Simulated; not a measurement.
Relaxed structures of C₂H₄OS, singlet (PBE0-D4/def2-TZVP; forces vanish, vibrations not checked; lower isomers may exist, and structures with a doubtful reference or unclear bonds are left out; Å). Basis: def2-TZVPP; cores frozen in the correlated methods.

(1) Rank them by CCSD(T) energy, lowest first, and give each one's height above the lowest. Links in brackets join atoms within 1.22 times the sum of their covalent radii (1.1 for two metals). (An estimate is asked for; the value comes from the calculation.)
A.
C₂H₄OS (C=C(O)S)
```
8
angstrom
C -0.6828 0.7577 -0.4587
C 0.1901 -0.0402 0.1533
O -0.1174 -1.1825 0.8102
S 1.8955 0.3574 0.2577
H -0.3461 1.6215 -1.0116
H -1.7483 0.5653 -0.4039
H 2.3210 -0.9166 0.2742
H -1.0494 -1.3785 0.6614
```
B.
C₂H₄OS (CC(O)=S)
```
8
angstrom
C -0.5612 1.0778 -0.3615
C 0.3000 -0.0115 0.1728
O 1.5907 0.2808 0.0278
S -0.2175 -1.3959 0.8537
H -0.3314 1.2366 -1.4189
H -1.6124 0.8354 -0.2422
H 2.0935 -0.4629 0.3928
H -0.3309 2.0113 0.1596
```
C.
a complex of C₂H₂S (C#CS) + H₂O
```
8
angstrom
C -0.9398 0.7407 -0.3633
C -0.6689 -0.2605 0.2500
O 2.4707 0.5317 0.1938
S -0.1782 -1.6053 1.1311
H 1.5421 0.7422 0.0525
H -1.2027 1.6245 -0.8956
H 2.6713 -0.1300 -0.4718
H -1.2859 -2.3350 0.9004
```

T1 diagnostic: at most 0.017.

## Answers

(1) By the calculation: B (0.000 eV), A (0.773 eV), C (1.988 eV). Heights count from the lowest.

For scale, one of the runs: CCSD(T)/def2-TZVPP, 191 basis functions, launched by `dft run in.yaml --threads 2 --pin off --events-out ev --progress --plain --max-ram 4352MiB`. Time: 65 s of wall clock on 2 CPU threads of an Arm Neoverse V2; the host was shared. Peak host memory: 2.1 GiB.
